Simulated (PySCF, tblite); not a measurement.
# CH₄OSe, a complex of two parts: NMR shifts, interaction energy, infrared bands, spin-spin couplings, core binding energies and electronic excitations, part 3 of 4

tblite 0.8.0 and PySCF 2.14.0. Atoms count from 0, parts from 1.

## Step 7: Indirect couplings: B3LYP/pcSseg-1+pcJ-1

The job: settings as JSON, then the geometry in Å.

```
{"job": {"kind": "j", "xc": "B3LYP", "basis": "pcJ-1"}, "charge": 0, "multiplicity": 1, "parts": [{"atoms": "0-3", "charge": 0, "multiplicity": 1}, {"atoms": "4-6", "charge": 0, "multiplicity": 1}]}
C      0.072811    -0.333845    -0.167412
O      0.807190    -1.261973     0.015977
H     -0.966987    -0.474581    -0.517795
H      0.397004     0.711370     0.004964
Se     3.661243     0.629815     1.221165
H      2.672760    -0.368855     0.777635
H      4.741356    -0.359433     1.154396
```

With the program's defaults for keys left out, this is: B3LYP/pcJ-1 Se:pcSseg-1 indirect spin-spin coupling, non-relativistic, gas phase.

The program printed:

```text
coarse grid: 27584 points
cycle   1  E = -2516.9326535196  dE = -8.428e-01  |g| = 1.009e+00  |ddm| = 2.057e+00
cycle   2  E = -2516.4628064764  dE =  4.698e-01  |g| = 1.759e+00  |ddm| = 1.747e+00
cycle   3  E = -2517.0290323616  dE = -5.662e-01  |g| = 3.583e-01  |ddm| = 1.516e+00
cycle   4  E = -2517.0511024892  dE = -2.207e-02  |g| = 4.930e-02  |ddm| = 1.960e-01
cycle   5  E = -2517.0513121464  dE = -2.097e-04  |g| = 1.056e-02  |ddm| = 2.780e-02
cycle   6  E = -2517.0513267470  dE = -1.460e-05  |g| = 2.867e-03  |ddm| = 1.162e-02
cycle   7  E = -2517.0513284195  dE = -1.673e-06  |g| = 8.315e-04  |ddm| = 3.657e-03
final grid: 56984 points
cycle   8  E = -2517.0513080986  dE =  2.272e-07  |g| = 1.437e-03  |ddm| = 2.113e-03
cycle   9  E = -2517.0513069060  dE =  1.193e-06  |g| = 2.972e-03  |ddm| = 2.955e-03
cycle  10  E = -2517.0513084877  dE = -1.582e-06  |g| = 3.103e-04  |ddm| = 1.790e-03
cycle  11  E = -2517.0513085072  dE = -1.952e-08  |g| = 2.297e-05  |ddm| = 2.723e-04
cycle  12  E = -2517.0513085073  dE = -1.128e-10  |g| = 1.828e-06  |ddm| = 2.025e-05
converged SCF energy = -2517.0513085073

Indirect spin-spin couplings (Hz)
  i      j    bonds     total        FC       PSO       DSO        SD
  0 C    1 O    1     32.053    11.763    22.895    -0.014    -2.591
  0 C    2 H    1    184.803   184.511    -0.889     0.702     0.480
  0 C    3 H    1    181.767   181.426    -0.896     0.759     0.478
  0 C    5 H   99      0.435     0.510    -0.325     0.363    -0.113
  0 C    6 H   99      0.193     0.445     0.127    -0.365    -0.014
  1 O    2 H    2     -3.438    -6.513     3.370     0.463    -0.759
  1 O    3 H    2     -1.588    -4.743     3.460     0.437    -0.742
  1 O    5 H   99      4.368     4.671     0.511    -0.507    -0.307
  1 O    6 H   99      0.286     0.168     0.069     0.065    -0.015
  2 H    3 H    2     42.037    41.639     3.301    -3.162     0.259
  2 H    5 H   99      0.934     0.253     1.169    -0.502     0.015
  2 H    6 H   99     -0.329     0.211     0.813    -1.357     0.003
  3 H    5 H   99      1.894     0.481    -1.211     2.591     0.033
  3 H    6 H   99     -1.180     0.168     0.527    -1.875     0.001
  5 H    6 H    2    -12.302   -12.053     1.043    -1.403     0.111

== part 1 alone, relaxed ==
coarse grid: 3416 points
cycle   1  E = -114.3727713460  dE =  2.193e-01  |g| = 7.574e-01  |ddm| = 1.511e+00
cycle   2  E = -113.8819207499  dE =  4.909e-01  |g| = 1.745e+00  |ddm| = 1.869e+00
cycle   3  E = -114.4822613907  dE = -6.003e-01  |g| = 5.122e-02  |ddm| = 1.475e+00
cycle   4  E = -114.4826326577  dE = -3.713e-04  |g| = 3.524e-02  |ddm| = 5.915e-02
cycle   5  E = -114.4829051172  dE = -2.725e-04  |g| = 6.840e-03  |ddm| = 2.284e-02
cycle   6  E = -114.4829141247  dE = -9.008e-06  |g| = 1.346e-03  |ddm| = 5.533e-03
final grid: 33160 points
cycle   7  E = -114.5083675740  dE = -4.862e-05  |g| = 6.299e-03  |ddm| = 6.335e-03
cycle   8  E = -114.5083437197  dE =  2.385e-05  |g| = 1.300e-02  |ddm| = 8.520e-03
cycle   9  E = -114.5083740234  dE = -3.030e-05  |g| = 8.018e-04  |ddm| = 6.697e-03
cycle  10  E = -114.5083741379  dE = -1.145e-07  |g| = 2.625e-04  |ddm| = 7.837e-04
cycle  11  E = -114.5083741531  dE = -1.518e-08  |g| = 1.755e-05  |ddm| = 1.878e-04
cycle  12  E = -114.5083741531  dE = -6.736e-11  |g| = 1.610e-06  |ddm| = 1.754e-05
converged SCF energy = -114.5083741531

Indirect spin-spin couplings (Hz)
  i      j    bonds     total        FC       PSO       DSO        SD
  0 C    1 O    1     32.358    12.070    22.939     0.000    -2.651
  0 C    2 H    1    181.219   180.939    -0.823     0.657     0.446
  0 C    3 H    1    180.955   180.673    -0.818     0.657     0.444
  1 O    2 H    2     -2.575    -5.772     3.498     0.501    -0.803
  1 O    3 H    2     -2.602    -5.795     3.502     0.500    -0.808
  2 H    3 H    2     43.808    43.592     3.344    -3.387     0.259

== part 2 alone, relaxed ==
coarse grid: 12280 points
cycle   1  E = -2402.5236330671  dE = -1.065e+00  |g| = 6.876e-01  |ddm| = 1.383e+00
cycle   2  E = -2402.5317404359  dE = -8.107e-03  |g| = 3.703e-01  |ddm| = 2.989e-01
cycle   3  E = -2402.5391255667  dE = -7.385e-03  |g| = 6.049e-02  |ddm| = 1.410e-01
cycle   4  E = -2402.5393805662  dE = -2.550e-04  |g| = 8.827e-03  |ddm| = 3.950e-02
cycle   5  E = -2402.5393964943  dE = -1.593e-05  |g| = 1.551e-03  |ddm| = 1.351e-02
cycle   6  E = -2402.5393972690  dE = -7.747e-07  |g| = 1.501e-04  |ddm| = 1.878e-03
final grid: 23824 points
cycle   7  E = -2402.5393840894  dE = -5.362e-09  |g| = 1.035e-04  |ddm| = 3.197e-04
cycle   8  E = -2402.5393840908  dE = -1.421e-09  |g| = 9.208e-05  |ddm| = 2.094e-04
cycle   9  E = -2402.5393840924  dE = -1.540e-09  |g| = 1.017e-05  |ddm| = 7.946e-05
cycle  10  E = -2402.5393840924  dE = -2.365e-11  |g| = 8.249e-07  |ddm| = 6.917e-06
converged SCF energy = -2402.5393840924

Indirect spin-spin couplings (Hz)
  i      j    bonds     total        FC       PSO       DSO        SD
  1 H    2 H    2    -11.700   -11.476     1.364    -1.710     0.122
```

Run time: 21 s. Hardware: 1 thread of Intel Xeon Platinum 8175M at 2.50GHz, shared host; peak memory 0.86 GiB.

Beyond four bonds or across contacts, the largest of 1 Hz or more: O1–H5 4.4 Hz, H3–H5 1.9 Hz, H3–H6 -1.2 Hz.

A choice of the couplings up to four bonds, sorted by the number of bonds; isotopes 13C, 1H, 17O:

| pair | bonds | J (Hz) | Fermi contact (Hz) |
| --- | --- | --- | --- |
| C0–H2 | 1 | 184.8 | 184.5 |
| C0–H3 | 1 | 181.8 | 181.4 |
| C0–O1 | 1 | 32.1 | 11.8 |
| H2–H3 | 2 | 42.0 | 41.6 |
| H5–H6 | 2 | -12.3 | -12.1 |
| O1–H2 | 2 | -3.4 | -6.5 |
| O1–H3 | 2 | -1.6 | -4.7 |

The response was solved for the nuclei of C, H, O alone, so couplings that need other nuclei can be missing.

Quadrupole couplings from the field gradients of the same density:

| atom | isotope | eQq/h (MHz) | η |
| --- | --- | --- | --- |
| O1 | 17O | 12.6 | 0.68 |

What binding changes (parts relaxed alone, same level, their own basis):

| pair | alone (Hz) | in the cluster | change (Hz) |
| --- | --- | --- | --- |
| C0–H2 | 181.2 | 184.8 | +3.6 |
| H2–H3 | 43.8 | 42.0 | -1.8 |
| O1–H3 | -2.6 | -1.6 | +1.0 |
| O1–H2 | -2.6 | -3.4 | -0.9 |
| C0–H3 | 181.0 | 181.8 | +0.8 |
| H5–H6 | -11.7 | -12.3 | -0.6 |

## Step 8: Core-electron binding energies: SCAN, X2C

The job: settings as JSON, then the geometry in Å.

```
{"job": {"kind": "xps", "holes": 4}, "charge": 0, "multiplicity": 1, "parts": [{"atoms": "0-3", "charge": 0, "multiplicity": 1}, {"atoms": "4-6", "charge": 0, "multiplicity": 1}]}
C      0.072811    -0.333845    -0.167412
O      0.807190    -1.261973     0.015977
H     -0.966987    -0.474581    -0.517795
H      0.397004     0.711370     0.004964
Se     3.661243     0.629815     1.221165
H      2.672760    -0.368855     0.777635
H      4.741356    -0.359433     1.154396
```

With the program's defaults for keys left out, this is: delta-SCF UKS SCAN, pcX-2 on the ionised atom, pcseg-1 elsewhere, spin-free X2C.

The program printed:

```text
ground state, core basis on atom 0 (C), 106 functions
  cycle   1  E = -2539.06551414  |g| = 6.39e-01
  cycle   2  E = -2538.59578525  |g| = 1.61e+00
  cycle   3  E = -2539.14648249  |g| = 1.38e-01
  cycle   4  E = -2539.15095856  |g| = 4.99e-02
  cycle   5  E = -2539.15169708  |g| = 7.60e-03
  cycle   6  E = -2539.15171193  |g| = 3.02e-03
  cycle   7  E = -2539.15171716  |g| = 7.18e-04
  cycle   8  E = -2539.15171633  |g| = 1.36e-04
  E(ground) = -2539.16451716 Eh
hole in C 1s of atom 0
  cycle   1  E = -2527.79321700  |g| = 1.48e+00
  cycle   2  E = -2526.06681928  |g| = 2.09e+00
  cycle   3  E = -2527.99232061  |g| = 7.78e-01
  cycle   4  E = -2527.36306565  |g| = 9.42e-01
  cycle   5  E = -2528.23147118  |g| = 3.85e-01
  cycle   6  E = -2528.28541921  |g| = 2.83e-01
  cycle   7  E = -2528.28760377  |g| = 2.52e-01
  cycle   8  E = -2528.28401092  |g| = 2.86e-01
  cycle   9  E = -2528.28816633  |g| = 2.70e-01
  cycle  10  E = -2528.29600045  |g| = 2.47e-01
[... 30 cycles left out ...]
  cycle  41  E = -2528.26593432  |g| = 3.08e-01
  cycle  42  E = -2528.31041941  |g| = 2.16e-01
  cycle  43  E = -2528.27907313  |g| = 2.75e-01
  cycle  44  E = -2528.27906019  |g| = 2.75e-01
  cycle  45  E = -2528.27374664  |g| = 2.88e-01
  cycle  46  E = -2528.26736174  |g| = 3.05e-01
  cycle  47  E = -2528.29466009  |g| = 2.50e-01
  cycle  48  E = -2528.30600410  |g| = 2.26e-01
  cycle  49  E = -2528.29083154  |g| = 2.62e-01
  cycle  50  E = -2528.29053928  |g| = 2.63e-01
hole again with damping 0.5
  cycle   1  E = -2527.79321700  |g| = 1.48e+00
  cycle   2  E = -2526.06681928  |g| = 2.09e+00
  cycle   3  E = -2525.73466236  |g| = 1.73e+00
  cycle   4  E = -2526.13875387  |g| = 1.81e+00
  cycle   5  E = -2524.82648349  |g| = 1.87e+00
  cycle   6  E = -2513.82179609  |g| = 3.73e+00
  cycle   7  E = -2528.14990372  |g| = 6.06e-01
  cycle   8  E = -2528.28288938  |g| = 2.99e-01
  cycle   9  E = -2528.24467567  |g| = 3.59e-01
  cycle  10  E = -2528.32592468  |g| = 1.78e-01
[... 60 cycles left out ...]
  cycle  71  E = -2528.30569264  |g| = 2.25e-01
  cycle  72  E = -2528.30221327  |g| = 2.31e-01
  cycle  73  E = -2528.31027411  |g| = 2.16e-01
  cycle  74  E = -2528.31162376  |g| = 2.14e-01
  cycle  75  E = -2528.30083151  |g| = 2.34e-01
  cycle  76  E = -2528.29581286  |g| = 2.47e-01
  cycle  77  E = -2528.28023177  |g| = 2.88e-01
  cycle  78  E = -2528.29518539  |g| = 2.49e-01
  cycle  79  E = -2528.23344748  |g| = 3.97e-01
  cycle  80  E = -2528.26614747  |g| = 3.12e-01
hole again, all orbitals by overlap
  cycle   1  E = -2527.79321700  |g| = 1.48e+00
  cycle   2  E = -2526.91975314  |g| = 1.98e+00
  cycle   3  E = -2527.63220449  |g| = 1.28e+00
  cycle   4  E = -2527.81837193  |g| = 1.12e+00
  cycle   5  E = -2527.90682528  |g| = 1.01e+00
  cycle   6  E = -2526.78770262  |g| = 1.90e+00
  cycle   7  E = -2528.21289441  |g| = 5.37e-01
  cycle   8  E = -2528.31936350  |g| = 5.88e-02
  cycle   9  E = -2528.32164859  |g| = 2.59e-02
  cycle  10  E = -2528.32263981  |g| = 1.64e-02
[... 60 cycles left out ...]
  cycle  71  E = -2528.32439486  |g| = 1.58e-03
  cycle  72  E = -2528.32437135  |g| = 1.91e-03
  cycle  73  E = -2528.32440261  |g| = 1.45e-03
  cycle  74  E = -2528.32440352  |g| = 1.55e-03
  cycle  75  E = -2528.32442389  |g| = 1.69e-03
  cycle  76  E = -2528.32442924  |g| = 1.86e-03
  cycle  77  E = -2528.32446055  |g| = 2.74e-03
  cycle  78  E = -2528.32451189  |g| = 9.39e-03
  cycle  79  E = -2528.32451443  |g| = 5.45e-03
  cycle  80  E = -2528.32442832  |g| = 1.79e-03
  E(ion) = -2528.33603642 Eh   <S^2> = 0.8860   hole on atom = 1.000   binding energy = 294.658 eV
ground state, core basis on atom 1 (O), 106 functions
  cycle   1  E = -2539.17656300  |g| = 9.49e-02
  cycle   2  E = -2539.17586023  |g| = 6.86e-02
  cycle   3  E = -2539.17536891  |g| = 8.57e-02
  cycle   4  E = -2539.17673236  |g| = 7.82e-03
  cycle   5  E = -2539.17674399  |g| = 4.14e-04
  E(ground) = -2539.18729091 Eh
hole in O 1s of atom 1
  cycle   1  E = -2518.53981115  |g| = 2.21e+00
  cycle   2  E = -2517.11841715  |g| = 2.34e+00
  cycle   3  E = -2519.01405200  |g| = 7.47e-01
  cycle   4  E = -2518.34203847  |g| = 8.50e-01
  cycle   5  E = -2519.26826783  |g| = 3.47e-01
  cycle   6  E = -2519.33212513  |g| = 1.59e-01
  cycle   7  E = -2518.42850828  |g| = 7.43e-01
  cycle   8  E = -2518.44992759  |g| = 7.21e-01
  cycle   9  E = -2518.44980917  |g| = 7.21e-01
  cycle  10  E = -2518.43900642  |g| = 7.34e-01
[... 30 cycles left out ...]
  cycle  41  E = -2519.33464416  |g| = 1.61e-01
  cycle  42  E = -2519.29313232  |g| = 2.39e-01
  cycle  43  E = -2519.33390517  |g| = 1.63e-01
  cycle  44  E = -2519.32781039  |g| = 1.79e-01
  cycle  45  E = -2519.33003069  |g| = 1.73e-01
  cycle  46  E = -2519.33126016  |g| = 1.70e-01
  cycle  47  E = -2519.30145798  |g| = 2.30e-01
  cycle  48  E = -2519.28042692  |g| = 2.63e-01
  cycle  49  E = -2519.28438086  |g| = 2.53e-01
  cycle  50  E = -2519.29617688  |g| = 2.35e-01
hole again with damping 0.5
  cycle   1  E = -2518.53981115  |g| = 2.21e+00
  cycle   2  E = -2517.11841715  |g| = 2.34e+00
  cycle   3  E = -2518.95279767  |g| = 8.27e-01
  cycle   4  E = -2518.44264067  |g| = 7.91e-01
  cycle   5  E = -2518.81421173  |g| = 8.90e-01
  cycle   6  E = -2512.60121157  |g| = 2.57e+00
  cycle   7  E = -2519.32019501  |g| = 2.20e-01
  cycle   8  E = -2518.42911148  |g| = 7.57e-01
  cycle   9  E = -2519.33210537  |g| = 1.64e-01
  cycle  10  E = -2518.47358797  |g| = 6.99e-01
[... 60 cycles left out ...]
  cycle  71  E = -2519.28424551  |g| = 2.52e-01
  cycle  72  E = -2519.28262644  |g| = 2.56e-01
  cycle  73  E = -2519.28220869  |g| = 2.58e-01
  cycle  74  E = -2519.28841311  |g| = 2.39e-01
  cycle  75  E = -2519.28897474  |g| = 2.38e-01
  cycle  76  E = -2519.23194735  |g| = 4.13e-01
  cycle  77  E = -2519.29154348  |g| = 2.90e-01
  cycle  78  E = -2519.32793843  |g| = 1.78e-01
  cycle  79  E = -2519.26700846  |g| = 2.97e-01
  cycle  80  E = -2519.25608072  |g| = 3.18e-01
hole again, all orbitals by overlap
  cycle   1  E = -2518.53981115  |g| = 2.21e+00
  cycle   2  E = -2518.16284209  |g| = 2.16e+00
  cycle   3  E = -2519.28963554  |g| = 4.45e-01
  cycle   4  E = -2519.33265269  |g| = 2.23e-01
  cycle   5  E = -2519.34546488  |g| = 1.18e-01
  cycle   6  E = -2519.29817301  |g| = 2.28e-01
  cycle   7  E = -2519.34507567  |g| = 9.77e-02
  cycle   8  E = -2519.34916295  |g| = 1.56e-02
  cycle   9  E = -2519.32027130  |g| = 1.56e-01
  cycle  10  E = -2519.34935831  |g| = 5.46e-03
  cycle  11  E = -2519.34928675  |g| = 1.06e-02
  cycle  12  E = -2519.34936865  |g| = 5.64e-03
  cycle  13  E = -2519.34838506  |g| = 2.71e-02
  cycle  14  E = -2519.34938386  |g| = 4.39e-03
  cycle  15  E = -2519.34940513  |g| = 1.82e-03
  cycle  16  E = -2519.34940742  |g| = 1.08e-03
  cycle  17  E = -2519.34940908  |g| = 8.38e-04
  cycle  18  E = -2519.34940762  |g| = 3.29e-04
  E(ion) = -2519.36162066 Eh   <S^2> = 0.7784   hole on atom = 1.000   binding energy = 539.484 eV
```

Wall time 2.4 min (1 thread of Intel Xeon Platinum 8175M at 2.50GHz, shared host); peak memory 0.78 GiB.

Why it failed: The run did not converge. Numbers from the part that failed are no properties of the molecule.

(Part 3 of 4 ends here.)
